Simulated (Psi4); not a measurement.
# MP2/def2-SVP run of C4H6O2 (2,3-butanedione), part 2 of 2

Psi4 1.11. The steps go on from the part before.

### 3 The doublet cation at the same level

The input, c4h6o2.xyz:

```xyz
12
C4H6O2
C     -0.688340    -0.892650     1.604850
C      0.237920    -0.552130     0.483780
O      1.305870    -1.077900     0.298790
C     -0.237600     0.552640    -0.483350
C      0.688160     0.892370    -1.605080
O     -1.305030     1.079210    -0.297700
H     -0.252440    -1.678910     2.217350
H     -1.655630    -1.207040     1.205320
H     -0.887480    -0.001920     2.205750
H      1.655960     1.206070    -1.206270
H      0.252400     1.678870    -2.217390
H      0.886210     0.001410    -2.206020
```

The input, job.py:

```python
import psi4

psi4.set_memory('1600 MB')
psi4.set_num_threads(1)
psi4.core.set_output_file('run.log', False)

with open('c4h6o2.xyz') as f:
    atoms = ''.join(f.readlines()[2:])
mol = psi4.geometry('1 2\n' + atoms + 'symmetry c1')

psi4.set_options({
    'basis': 'def2-SVP',
    'reference': 'uhf',
    'puream': True,
    'e_convergence': 1e-09,
    'd_convergence': 1e-08,
    'scf_type': 'pk',
    'num_frozen_docc': 6,
    'mp2_type': 'conv',
    'maxiter': 100,
})

E = psi4.energy("mp2")
print(f'total energy {E:.8f} hartree = {E * 27.211386:.5f} eV')
for k, v in sorted(psi4.core.scalar_variables().items()):
    print(f'{k:45s} {v:18.10f}')
```

Command:

```
python job.py
```

run.log:

```text
=> Loading Basis Set <=

    Name: DEF2-SVP
    Role: ORBITAL
    Keyword: BASIS

         ---------------------------------------------------------
                                   SCF
                              UHF Reference
                        1 Threads,   1525 MiB Core
         ---------------------------------------------------------

  ==> Geometry <==

    Molecular point group: c1
    Full point group: C1

    Geometry (in Angstrom), charge = 1, multiplicity = 2:

       Center              X                  Y                   Z               Mass
    ------------   -----------------  -----------------  -----------------  -----------------
         C           -0.688504209537    -0.892907813510     1.604634224869    12.000000000000
         C            0.237755790463    -0.552387813510     0.483564224869    12.000000000000
         O            1.305705790463    -1.078157813510     0.298574224869    15.994914619570
         C           -0.237764209537     0.552382186490    -0.483565775131    12.000000000000
         C            0.687995790463     0.892112186490    -1.605295775131    12.000000000000
         O           -1.305194209537     1.078952186490    -0.297915775131    15.994914619570
[... 4 lines of this table left out ...]
         H            0.252235790463     1.678612186490    -2.217605775131     1.007825032230
         H            0.886045790463     0.001152186490    -2.206235775131     1.007825032230

  Running in c1 symmetry.

  Rotational constants: A =      0.17827  B =      0.11376  C =      0.07125 [cm^-1]
  Rotational constants: A =   5344.52012  B =   3410.40422  C =   2135.88386 [MHz]
  Nuclear repulsion =  227.181916327238895

  Charge       = 1
  Multiplicity = 2
  Electrons    = 45
  Nalpha       = 23
  Nbeta        = 22

  ==> Algorithm <==

  SCF Algorithm Type is PK.
  DIIS enabled.
  MOM disabled.
  Fractional occupation disabled.
  Guess Type is SAD.
  Energy threshold   = 1.00e-09
  Density threshold  = 1.00e-08
  Integral threshold = 1.00e-12

  ==> Primary Basis <==

  Basis Set: DEF2-SVP
    Blend: DEF2-SVP
    Number of shells: 54
    Number of basis functions: 114
    Number of Cartesian functions: 120
    Spherical Harmonics?: true
    Max angular momentum: 2

  ==> Integral Setup <==

  Using in-core PK algorithm.
   Calculation information:
      Number of atoms:                  12
      Number of AO shells:              54
      Number of primitives:            102
      Number of atomic orbitals:       120
      Number of basis functions:       114

      Integral cutoff                 1.00e-12
      Number of threads:                 1

  Performing in-core PK
  Using 42974580 doubles for integral storage.
  We computed 993564 shell quartets total.
  Whereas there are 1103355 unique shell quartets.

  ==> DiskJK: Disk-Based J/K Matrices <==

    J tasked:                  Yes
    K tasked:                  Yes
    wK tasked:                  No
    Memory [MiB]:             1144
    Schwarz Cutoff:          1E-12

  Minimum eigenvalue in the overlap matrix is 2.3025593266E-03.
  Reciprocal condition number of the overlap matrix is 4.0894280212E-04.
    Using symmetric orthogonalization.

  ==> Pre-Iterations <==

  SCF Guess: Superposition of Atomic Densities via on-the-fly atomic UHF (no occupation information).

   -------------------------
    Irrep   Nso     Nmo
   -------------------------
     A        114     114
   -------------------------
    Total     114     114
   -------------------------

  ==> Iterations <==

                        Total Energy        Delta E     RMS |[F,P]|

   @UHF iter SAD:  -303.40369424424421   -3.03404e+02   0.00000e+00
   @UHF iter   1:  -303.90637663554691   -5.02682e-01   5.15479e-03 DIIS/ADIIS
   @UHF iter   2:  -304.00634556493645   -9.99689e-02   4.19361e-03 DIIS/ADIIS
   @UHF iter   3:  -304.09230098688067   -8.59554e-02   7.85209e-04 DIIS/ADIIS
   @UHF iter   4:  -304.09853645241117   -6.23547e-03   3.25464e-04 DIIS/ADIIS
   @UHF iter   5:  -304.10004547236349   -1.50902e-03   1.42183e-04 DIIS/ADIIS
   @UHF iter   6:  -304.10075324754331   -7.07775e-04   9.28959e-05 DIIS
   @UHF iter   7:  -304.10124521896341   -4.91971e-04   6.25339e-05 DIIS
   @UHF iter   8:  -304.10156939592162   -3.24177e-04   4.28175e-05 DIIS
   @UHF iter   9:  -304.10172661247282   -1.57217e-04   3.06569e-05 DIIS
   @UHF iter  10:  -304.10182815271310   -1.01540e-04   1.82059e-05 DIIS
   @UHF iter  11:  -304.10186363945434   -3.54867e-05   8.70291e-06 DIIS
   @UHF iter  12:  -304.10186622667675   -2.58722e-06   4.70673e-06 DIIS
   @UHF iter  13:  -304.10186683648749   -6.09811e-07   1.46915e-06 DIIS
   @UHF iter  14:  -304.10186690278209   -6.62946e-08   7.27902e-07 DIIS
   @UHF iter  15:  -304.10186691815039   -1.53683e-08   4.68511e-07 DIIS
   @UHF iter  16:  -304.10186692264341   -4.49302e-09   2.30181e-07 DIIS
   @UHF iter  17:  -304.10186692559392   -2.95051e-09   2.14348e-07 DIIS
   @UHF iter  18:  -304.10186692655321   -9.59290e-10   2.31418e-07 DIIS
   @UHF iter  19:  -304.10186692286288    3.69033e-09   1.53345e-07 DIIS
   @UHF iter  20:  -304.10186692209902    7.63862e-10   1.15120e-07 DIIS
   @UHF iter  21:  -304.10186692252023   -4.21210e-10   1.16648e-07 DIIS
   @UHF iter  22:  -304.10186692196089    5.59339e-10   1.14102e-07 DIIS
   @UHF iter  23:  -304.10186691757877    4.38212e-09   8.85859e-08 DIIS
   @UHF iter  24:  -304.10186691458620    2.99258e-09   7.13111e-08 DIIS
   @UHF iter  25:  -304.10186691364720    9.38996e-10   3.48805e-08 DIIS
   @UHF iter  26:  -304.10186691353522    1.11982e-10   1.39710e-08 DIIS
   @UHF iter  27:  -304.10186691354016   -4.94538e-12   6.72960e-09 DIIS
  Energy and wave function converged.

  ==> Post-Iterations <==

   @Spin Contamination Metric:   9.257823855E-02
   @S^2 Expected:                7.500000000E-01
   @S^2 Observed:                8.425782385E-01
   @S   Expected:                5.000000000E-01
   @S   Observed:                5.000000000E-01

    Orbital Energies [Eh]
    ---------------------

    Alpha Occupied:

       1A    -20.904110     2A    -20.904104     3A    -11.625165
       4A    -11.624669     5A    -11.468012     6A    -11.468003
       7A     -1.728152     8A     -1.713222     9A     -1.286341
      10A     -1.250714    11A     -1.127093    12A     -1.004145
      13A     -0.986051    14A     -0.941029    15A     -0.899971
      16A     -0.899024    17A     -0.853014    18A     -0.825807
      19A     -0.790463    20A     -0.778409    21A     -0.772902
      22A     -0.767588    23A     -0.716737

    Alpha Virtual:

      24A     -0.196248    25A     -0.024764    26A      0.005045
      27A      0.031466    28A      0.068482    29A      0.069861
      30A      0.080629    31A      0.110626    32A      0.155360
      33A      0.160126    34A      0.186692    35A      0.221777
      36A      0.254429    37A      0.420583    38A      0.426190
      39A      0.432098    40A      0.437502    41A      0.460150
[... 22 lines of this table left out ...]
     108A      3.120505   109A      3.233731   110A      3.261749
     111A      3.464281   112A      3.475226   113A      3.743362
     114A      3.749284

    Beta Occupied:

       1A    -20.874552     2A    -20.874544     3A    -11.629463
       4A    -11.629113     5A    -11.464540     6A    -11.464535
       7A     -1.672366     8A     -1.650295     9A     -1.257721
      10A     -1.233602    11A     -1.085051    12A     -0.968244
      13A     -0.943062    14A     -0.882875    15A     -0.882843
      16A     -0.835335    17A     -0.818566    18A     -0.794441
      19A     -0.758784    20A     -0.751804    21A     -0.747925
      22A     -0.616132

    Beta Virtual:

      23A     -0.296404    24A     -0.181876    25A     -0.027254
      26A      0.005175    27A      0.033715    28A      0.068897
      29A      0.073025    30A      0.082310    31A      0.106889
      32A      0.161619    33A      0.163254    34A      0.190509
      35A      0.229472    36A      0.279633    37A      0.417871
      38A      0.429938    39A      0.433935    40A      0.442881
[... 23 lines of this table left out ...]
     110A      3.278755   111A      3.501495   112A      3.505985
     113A      3.765301   114A      3.773258

    Final Occupation by Irrep:
              A
    DOCC [    22 ]
    SOCC [     1 ]
    NA   [    23 ]
    NB   [    22 ]

  @UHF Final Energy:  -304.10186691354016

   => Energetics <=

    Nuclear Repulsion Energy =            227.1819163272388948
    One-Electron Energy =                -853.3970473575568576
    Two-Electron Energy =                 322.1132641167777706
    Total Energy =                       -304.1018669135401638

  UHF NO Occupations:
  HONO-2 :   21  A 1.9841570
  HONO-1 :   22  A 1.9828546
  HONO-0 :   23  A 1.0000000
  LUNO+0 :   24  A 0.0171454
  LUNO+1 :   25  A 0.0158430
  LUNO+2 :   26  A 0.0084556
  LUNO+3 :   27  A 0.0020718

Computation Completed

Properties will be evaluated at   0.000000,   0.000000,   0.000000 [a0]

Properties computed using the SCF density matrix

 Multipole Moments:

 ------------------------------------------------------------------------------------
     Multipole            Electronic (a.u.)      Nuclear  (a.u.)        Total (a.u.)
 ------------------------------------------------------------------------------------

 L = 1.  Multiply by 2.5417464519 to convert [e a0] to [Debye]
 Dipole X            :          0.0013412           -0.0018399           -0.0004987
 Dipole Y            :          0.0021331           -0.0028713           -0.0007382
 Dipole Z            :          0.0017653           -0.0023917           -0.0006264
 Magnitude           :                                                    0.0010891

 ------------------------------------------------------------------------------------

	total time  =          5 seconds =       0.08 minutes
 MINTS: Wrapper to libmints.

   Calculation information:
      Number of threads:                 1
      Number of atoms:                  12
      Number of AO shells:              54
      Number of SO shells:              54
      Number of primitives:            102
      Number of atomic orbitals:       120
      Number of basis functions:       114

      Number of irreps:                  1
      Integral cutoff                 1.00e-12
      Number of functions per irrep: [ 114 ]

 OEINTS: Overlap, kinetic, potential, dipole, and quadrupole integrals
         stored in file 35.

      Computing two-electron integrals...done
      Computed 18816812 non-zero two-electron integrals.
        Stored in file 33.

  Module OCC Options:
  ----------------------------------------------------------------------------
  ACTIVE                        => (empty)
  BASIS_RELATIVISTIC            => (empty)
  BENCH                         => (empty)
  CACHELEVEL                    => (empty)
  CCL_ENERGY                    => (empty)
  CC_MAXITER                    => (empty)
  CC_TYPE                       => (empty)
  CEPA_OS_SCALE                 => (empty)
  CEPA_SOS_SCALE                => (empty)
  CEPA_SS_SCALE                 => (empty)
  CEPA_TYPE                     => (empty)
  CI_TYPE                       => (empty)
  CUBEPROP_BASIS_FUNCTIONS      => (empty)
  CUBEPROP_FILEPATH             => (empty)
  CUBEPROP_ISOCONTOUR_THRESHOLD => (empty)
  CUBEPROP_ORBITALS             => (empty)
  CUBEPROP_TASKS                => (empty)
  CUBIC_BASIS_TOLERANCE         => (empty)
  CUBIC_BLOCK_MAX_POINTS        => (empty)
  CUBIC_GRID_OVERAGE            => (empty)
  CUBIC_GRID_SPACING            => (empty)
  CUTOFF                        => (empty)
  DDX                           => (empty)
  DEBUG                         => (empty)
  DERTYPE                       => (empty)
  DF_BASIS_CC                   => (empty)
  DIE_IF_NOT_CONVERGED          => (empty)
  DIIS_MAX_VECS                 => (empty)
  DIIS_MIN_VECS                 => (empty)
  DKH_ORDER                     => (empty)
  DOCC                          => (empty)
  DO_DIIS                       => (empty)
  DO_LEVEL_SHIFT                => (empty)
  DO_SCS                        => (empty)
  DO_SOS                        => (empty)
  E3_SCALE                      => (empty)
  EA_POLES                      => (empty)
  EKT_EA                        => (empty)
  EKT_IP                        => (empty)
  EP_EA_POLES                   => (empty)
  EP_IP_POLES                   => (empty)
  EP_MAXITER                    => (empty)
  EXTERNAL_POTENTIAL_SYMMETRY   => (empty)
  E_CONVERGENCE                 => 1e-09           !
  FREEZE_CORE                   => (empty)
  FREEZE_CORE_POLICY            => (empty)
  FROZEN_DOCC                   => (empty)
  FROZEN_UOCC                   => (empty)
  INTEGRAL_PACKAGE              => (empty)
  IP_POLES                      => (empty)
  LEVEL_SHIFT                   => (empty)
  LITERAL_CFOUR                 => (empty)
  LS_THC_BASIS_TOLERANCE        => (empty)
  LS_THC_DF                     => (empty)
  LS_THC_PRUNING_SCHEME         => (empty)
  LS_THC_RADIAL_POINTS          => (empty)
  LS_THC_SPHERICAL_POINTS       => (empty)
  LS_THC_S_EPSILON              => (empty)
  LS_THC_WEIGHTS_TOLERANCE      => (empty)
  MAT_NUM_COLUMN_PRINT          => (empty)
  MAX_MOGRAD_CONVERGENCE        => (empty)
  MAX_RADIAL_MOMENT             => (empty)
  MBIS_D_CONVERGENCE            => (empty)
  MBIS_MAXITER                  => (empty)
  MBIS_PRUNING_SCHEME           => (empty)
  MBIS_RADIAL_POINTS            => (empty)
  MBIS_SPHERICAL_POINTS         => (empty)
  MOGRAD_DAMPING                => (empty)
  MOLDEN_WITH_VIRTUAL           => (empty)
  MO_MAXITER                    => (empty)
  MO_READ                       => (empty)
  MO_STEP_MAX                   => (empty)
  MO_WRITE                      => (empty)
  MP2_OS_SCALE                  => (empty)
  MP2_SOS_SCALE                 => (empty)
  MP2_SOS_SCALE2                => (empty)
  MP2_SS_SCALE                  => (empty)
  MP2_TYPE                      => CONV            !
  MP_TYPE                       => (empty)
  NAT_ORBS                      => (empty)
  NUM_FROZEN_DOCC               => 6               !
  NUM_FROZEN_UOCC               => (empty)
  NUM_GPUS                      => (empty)
  OCC_ORBS_PRINT                => (empty)
  OEPROP                        => (empty)
  OPT_METHOD                    => (empty)
  ORBITAL_OPTIMIZER_PACKAGE     => (empty)
  ORB_OPT                       => FALSE           !
  ORB_RESP_SOLVER               => (empty)
  ORTH_TYPE                     => (empty)
  OS_SCALE                      => (empty)
  PARENT_SYMMETRY               => (empty)
  PCG_BETA_TYPE                 => (empty)
  PCG_CONVERGENCE               => (empty)
  PCG_MAXITER                   => (empty)
  PCM                           => (empty)
  PE                            => (empty)
  PRINT                         => (empty)
  PRINT_NOONS                   => (empty)
  PROPERTIES                    => (empty)
  PROPERTIES_ORIGIN             => (empty)
  PUREAM                        => TRUE            !
  QC_MODULE                     => (empty)
  RAS1                          => (empty)
  RAS2                          => (empty)
  RAS3                          => (empty)
  RAS4                          => (empty)
  RELATIVISTIC                  => (empty)
  RELAXED                       => (empty)
  REMP_A                        => (empty)
  RESTRICTED_DOCC               => (empty)
  RESTRICTED_UOCC               => (empty)
  RMS_MOGRAD_CONVERGENCE        => (empty)
  R_CONVERGENCE                 => (empty)
  SCF_TYPE                      => PK              !
  SCREENING                     => (empty)
  SCS_TYPE                      => (empty)
  SOCC                          => (empty)
  SOS_TYPE                      => (empty)
  SPIN_SCALE_TYPE               => NONE            !
  SS_SCALE                      => (empty)
  SYMMETRIZE                    => (empty)
  TPDM_ABCD_TYPE                => (empty)
  WFN                           => (empty)
  WFN_TYPE                      => OMP2            !
  WRITER_FILE_LABEL             => (empty)
  ZORA_BASIS_TOLERANCE          => (empty)
  ZORA_NR_DEBUG                 => (empty)
  ZORA_PRUNING_SCHEME           => (empty)
  ZORA_RADIAL_POINTS            => (empty)
  ZORA_SPHERICAL_POINTS         => (empty)

 ==============================================================================
 ==============================================================================
 ==============================================================================

                             MP2

 ==============================================================================
 ==============================================================================
 ==============================================================================

	MO spaces per irreps...

	IRREP   FC   AOCC  BOCC  AVIR    BVIR  FV
	==========================================
	   A     6    17    16    91     92     0
	==========================================

	Computing MP2 energy using SCF MOs (Canonical MP2)...
	==============================================================================
	Nuclear Repulsion Energy (a.u.)    :   227.18191632723889
	SCF Energy (a.u.)                  :  -304.10186691354016
	REF Energy (a.u.)                  :  -304.10186691354016
	Alpha-Alpha Contribution (a.u.)    :    -0.10860058461375
	Alpha-Beta Contribution (a.u.)     :    -0.67042937039427
	Beta-Beta Contribution (a.u.)      :    -0.13276973900916
	Scaled_SS Correlation Energy (a.u.):    -0.08045677454097
	Scaled_OS Correlation Energy (a.u.):    -0.80451524447313
	SCS-MP2 Total Energy (a.u.)        :  -304.98683893255424
	SOS-MP2 Total Energy (a.u.)        :  -304.90638215801329
	SCSN-MP2 Total Energy (a.u.)       :  -304.52667868311647
	SCS-MP2-VDW Total Energy (a.u.)    :  -305.08070166945629
	SOS-PI-MP2 Total Energy (a.u.)     :  -305.04046803209212
	MP2 Correlation Energy (a.u.)      :    -0.91179969401718
	MP2 Total Energy (a.u.)            :  -305.01366660755735
	==============================================================================

	total time  =          4 seconds =       0.07 minutes
```

The script printed:

```text
total energy -305.01366661 hartree = -8299.84462 eV
CURRENT CORRELATION ENERGY                         -0.9117996940
CURRENT ENERGY                                   -305.0136666076
CURRENT REFERENCE ENERGY                         -304.1018669135
DD SOLVATION ENERGY                                 0.0000000000
HF KINETIC ENERGY                                 303.0167237259
HF POTENTIAL ENERGY                              -607.1185906394
HF TOTAL ENERGY                                  -304.1018669135
HF VIRIAL RATIO                                     2.0035811330
MP2 CORRELATION ENERGY                             -0.9117996940
MP2 DOUBLES ENERGY                                 -0.9117996940
MP2 OPPOSITE-SPIN CORRELATION ENERGY               -0.6704293704
MP2 SAME-SPIN CORRELATION ENERGY                   -0.2413703236
MP2 SINGLES ENERGY                                  0.0000000000
MP2 TOTAL ENERGY                                 -305.0136666076
NUCLEAR REPULSION ENERGY                          227.1819163272
ONE-ELECTRON ENERGY                              -853.3970473576
PCM POLARIZATION ENERGY                             0.0000000000
PE ENERGY                                           0.0000000000
SCF ITERATION ENERGY                             -304.1018669135
SCF ITERATIONS                                     27.0000000000
SCF TOTAL ENERGY                                 -304.1018669135
SCS(N)-MP2 CORRELATION ENERGY                      -0.4248117696
SCS(N)-MP2 TOTAL ENERGY                          -304.5266786831
SCS-MP2 CORRELATION ENERGY                         -0.8849720190
SCS-MP2 TOTAL ENERGY                             -304.9868389326
SCS-MP2-VDW CORRELATION ENERGY                     -0.9788347559
SCS-MP2-VDW TOTAL ENERGY                         -305.0807016695
SOS-MP2 CORRELATION ENERGY                         -0.8045152445
SOS-MP2 TOTAL ENERGY                             -304.9063821580
SOS-PI-MP2 CORRELATION ENERGY                      -0.9386011186
SOS-PI-MP2 TOTAL ENERGY                          -305.0404680321
TWO-ELECTRON ENERGY                               322.1132641168
```

Wall time 11 s (1 thread of Intel Xeon 6975P-C (Granite Rapids), shared host); peak memory 0.89 GiB.

### 4 Summary of results

This closing draws on all 2 parts.

At MP2/def2-SVP, 6 core orbitals frozen:

```
                                                                  quantity          value
                                              singlet C4H6O2: total energy  -305.35330 Eh
                       singlet C4H6O2: HOMO energy (Hartree–Fock orbitals)      -11.17 eV
                       singlet C4H6O2: LUMO energy (Hartree–Fock orbitals)        1.97 eV
                     singlet C4H6O2: HOMO–LUMO gap (Hartree–Fock orbitals)       13.14 eV
               singlet C4H6O2: correlation energy (6 core orbitals frozen)     -897.0 mEh
                                              doublet cation: total energy  -305.01367 Eh
doublet cation: HOMO energy (Hartree–Fock orbitals) (highest over α and β)      -16.77 eV
 doublet cation: LUMO energy (Hartree–Fock orbitals) (lowest over α and β)       -8.07 eV
               doublet cation: correlation energy (6 core orbitals frozen)     -911.8 mEh
                         doublet cation: ⟨S²⟩ of the reference determinant          0.843
                        vertical ionisation energy (to the doublet cation)       9.242 eV
```

**Reading.** The vertical ionisation energy comes to 9.24 eV (892 kJ/mol).
